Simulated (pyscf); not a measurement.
A first-order saddle from PySCF, ωB97X-D3(BJ)/def2-SVP:

```xyz
8

N      0.2594     1.2956     0.0650
N     -0.2826    -0.0357     0.1157
H     -0.1698     1.8064     0.8421
H     -0.7200    -0.2577    -0.7795
B      1.2839    -0.4420     0.3628
H      1.2560     0.9999     0.7087
H     -0.9257    -0.2249     0.8842
H      1.6860    -0.6399    -0.7787
```

Surface: singlet, charge 0. Lowest wavenumbers (cm⁻¹): 1185i, 484, 577, 663, 778.

Q: Name the species on either side of this saddle.

A: H₂B–NH–NH₂ (SMILES BNN) ⇌ H₂N–NH₂ (SMILES NN) + BH (SMILES [BH]) [singlet], a 1,1-elimination read from left to right: B–N, B–H broken and H–N formed. At CCSD(T)/def2-TZVPP + ΔMP2(QZVPP) it lies +4.58 eV from the left side and -0.56 eV from the right (each side as separated species at their lowest minima found). On the reactant side the descent ends in another minimum, of other shape or electronic state, 0.65 eV over the lowest minimum found and 4.12 eV under the saddle at ωB97X-D3(BJ)/def2-TZVP. On the product side the descent ends in an adduct with a B–N contact, 1.24 eV under the separated species and 0.58 eV under the saddle at ωB97X-D3(BJ)/def2-TZVP. At CCSD(T) the saddle lies under the separated products, which points to a path from their complex (located at ωB97X-D3(BJ) alone), and parting the products costs more than the saddle. At ωB97X-D3(BJ)/def2-TZVP the barrier from the zero used here is 4.77 eV. This saddle turned up in a search for another step; its sides and bond changes are read from the two ends of the descent. The same reactants have a lower exit, to [H₂B–NH]• + NH₂• (no saddle counted: cutting one bond costs +3.57 eV at ωB97M-D3(BJ)/def2-TZVP, against +4.70 eV here). H₂B–NH–NH₂ lies 2.67 eV over its isomer H₂N–BH–NH₂ (electronic energy, ωB97M-D3(BJ)/def2-TZVP). This is the saddle that the search found; another between the same sides may lie lower. The CCSD(T) − MP2 part came from the unnamed code, without density fitting, on the same reference.
